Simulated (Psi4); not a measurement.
# BSiH5 (boranylsilane): B3LYP/aug-cc-pVDZ (sweep point 7)

What is the vertical ionisation energy of BSiH5 (boranylsilane) at B3LYP/aug-cc-pVDZ (sweep point 7)? 

The calculation is run with Psi4 1.11.

4 further runs of the same task are left out: 4 set aside as unsound or not needed.

## (1) Starting point

BSiH5 has 7 atoms, charge 0, and is taken as a singlet. SMILES: `B[SiH3]`. The shape is that of a PBE0-D4/def2-TZVP optimisation.

Bond lengths: B1–Si2 2.010 Å, B1–H3 1.196 Å, B1–H4 1.195 Å, Si2–H5 1.492 Å, Si2–H6 1.492 Å, Si2–H7 1.487 Å. Angles: B1–Si2–H5 108.8°, B1–Si2–H6 108.8°, B1–Si2–H7 115.1°, Si2–B1–H3 118.9°, Si2–B1–H4 123.6°, H5–Si2–H6 107.3°, H5–Si2–H7 108.3°, H6–Si2–H7 108.3°, H3–B1–H4 117.5°.

## (2) A single-point energy at B3LYP/aug-cc-pVDZ (sweep point 7)

The input, bh5si.dat:

```
memory 1600 mb

molecule {
  0 1
  B     -0.043200    -1.189000     0.204300
  Si     0.089100     0.785300    -0.148500
  H     -1.126000    -1.690600     0.290100
  H      0.906400    -1.902500     0.335400
  H     -0.616000     1.093400    -1.427200
  H     -0.623600     1.516700     0.939600
  H      1.474500     1.318800    -0.239500
  units angstrom
  symmetry c1
}

set globals {
  basis                aug-cc-pVDZ
  puream               true
  scf_type             pk
  dft_radial_points    150
  dft_spherical_points 974
}

e_tot, wfn = energy("b3lyp", return_wfn=True)
```

Started as:

```bash
$ psi4 bh5si.dat bh5si.out -n 1
```

bh5si.out:

```text
[...]
  Running in c1 symmetry.
[...]
  Nuclear repulsion =   47.564448936710967
[...]
  Multiplicity = 1
[...]
  Nalpha       = 12
  Nbeta        = 12
[...]
    Number of basis functions: 95
[...]
   @RKS iter   1:  -317.22205854224762   -5.54610e-01   3.56041e-03 ADIIS/DIIS
[...]
   @RKS iter   7:  -317.32065161082278   -1.65467e-08   2.06680e-07 DIIS
[...]
    Orbital Energies [Eh]
    ---------------------
    Doubly Occupied:
       1A    -66.129787     2A     -6.782046     3A     -5.277746
       4A     -3.636412     5A     -3.636163     6A     -3.635218
       7A     -0.562634     8A     -0.484878     9A     -0.374132
      10A     -0.352010    11A     -0.335815    12A     -0.304138
[...]
  @RKS Final Energy:  -317.32065161082278
   => Energetics <=
    Nuclear Repulsion Energy =             47.5644489367109671
    One-Electron Energy =                -531.3047926291900467
    Two-Electron Energy =                 188.0387605579388435
    DFT Exchange-Correlation Energy =     -21.6190684762825285
    Empirical Dispersion Energy =           0.0000000000000000
    VV10 Nonlocal Energy =                  0.0000000000000000
    Total Energy =                       -317.3206516108227220
[...]
 Multipole Moments:
 ------------------------------------------------------------------------------------
     Multipole            Electronic (a.u.)      Nuclear  (a.u.)        Total (a.u.)
 ------------------------------------------------------------------------------------
 L = 1.  Multiply by 2.5417464519 to convert [e a0] to [Debye]
 Dipole X            :          0.1237041           -0.1158999            0.0078042
 Dipole Y            :         -0.8127024            0.6794414           -0.1332611
 Dipole Z            :          0.1459869           -0.1220477            0.0239393
 Magnitude           :                                                    0.1356190
[...]
```

It took 28 s on 1 thread of Intel Xeon Platinum 8559C (Emerald Rapids), shared host; peak memory 0.98 GiB.

## (3) The doublet cation

The input, job.dat:

```
memory 1600 MB

molecule geom {
  1 2
  B     -0.043200    -1.189000     0.204300
  Si     0.089100     0.785300    -0.148500
  H     -1.126000    -1.690600     0.290100
  H      0.906400    -1.902500     0.335400
  H     -0.616000     1.093400    -1.427200
  H     -0.623600     1.516700     0.939600
  H      1.474500     1.318800    -0.239500
  symmetry c1
}

set {
  reference            uks
  puream               true
  scf_type             pk
  dft_radial_points    150
  dft_spherical_points 974
  maxiter              150
}

e = energy('b3lyp/aug-cc-pVDZ')
```

Started as:

```bash
$ psi4 -n 1 job.dat job.out
```

job.out:

```text
[...]
  Running in c1 symmetry.
[...]
  Nuclear repulsion =   47.564448936710967
[...]
  Multiplicity = 2
[...]
  Nalpha       = 12
  Nbeta        = 11
[...]
    Number of basis functions: 95
[...]
   @UKS iter   1:  -316.85913312658874   -1.91685e-01   2.48598e-03 DIIS/ADIIS
[...]
   @UKS iter  11:  -316.92246883209799   -2.79621e-08   8.00919e-07 DIIS
[...]
   @S^2 Observed:                7.525175418E-01
[...]
    Orbital Energies [Eh]
    ---------------------
    Alpha Occupied:
       1A    -66.411027     2A     -7.090711     3A     -5.557047
       4A     -3.921356     5A     -3.912916     6A     -3.912411
       7A     -0.847272     8A     -0.745758     9A     -0.636642
      10A     -0.604878    11A     -0.594598    12A     -0.577188
    Alpha Virtual:
      13A     -0.357184    14A     -0.192030    15A     -0.180077
      16A     -0.164510    17A     -0.163057    18A     -0.126122
      19A     -0.116653    20A     -0.107909    21A     -0.105985
      22A     -0.079284    23A     -0.077838    24A     -0.070354
      25A     -0.064660    26A     -0.061304    27A     -0.048595
[...]
  @UKS Final Energy:  -316.92246883209799
   => Energetics <=
    Nuclear Repulsion Energy =             47.5644489367109671
    One-Electron Energy =                -524.7966658178572743
    Two-Electron Energy =                 181.6757406574118647
    DFT Exchange-Correlation Energy =     -21.3659926083635057
    Empirical Dispersion Energy =           0.0000000000000000
    VV10 Nonlocal Energy =                  0.0000000000000000
    Total Energy =                       -316.9224688320979340
[...]
 Multipole Moments:
 ------------------------------------------------------------------------------------
     Multipole            Electronic (a.u.)      Nuclear  (a.u.)        Total (a.u.)
 ------------------------------------------------------------------------------------
 L = 1.  Multiply by 2.5417464519 to convert [e a0] to [Debye]
 Dipole X            :          0.0356982           -0.1158999           -0.0802017
 Dipole Y            :         -1.3508413            0.6794414           -0.6713999
 Dipole Z            :          0.2419438           -0.1220477            0.1198961
 Magnitude           :                                                    0.6867207
[...]
```

It took 61 s on 1 thread of Intel Xeon Platinum 8559C (Emerald Rapids), shared host; peak memory 0.98 GiB.

## (4) What came out

Level: B3LYP/aug-cc-pVDZ (sweep point 7).

| quantity | value |
| --- | --- |
| singlet BSiH5: total energy | -317.32065 Eh |
| singlet BSiH5: dipole moment | 0.34 D |
| singlet BSiH5: HOMO energy | -8.28 eV |
| singlet BSiH5: LUMO energy | -2.68 eV |
| singlet BSiH5: HOMO–LUMO gap | 5.60 eV |
| doublet cation: total energy | -316.92247 Eh |
| doublet cation: HOMO energy (highest over α and β) | -15.47 eV |
| doublet cation: LUMO energy (lowest over α and β) | -13.38 eV |
| doublet cation: ⟨S²⟩ | 0.753 |
| vertical ionisation energy (to the doublet cation) | 10.835 eV |

In words: Removing an electron at fixed nuclei costs 10.84 eV (1045 kJ/mol). The negative HOMO energy of the first species, 8.28 eV, lies 2.56 eV below that difference.
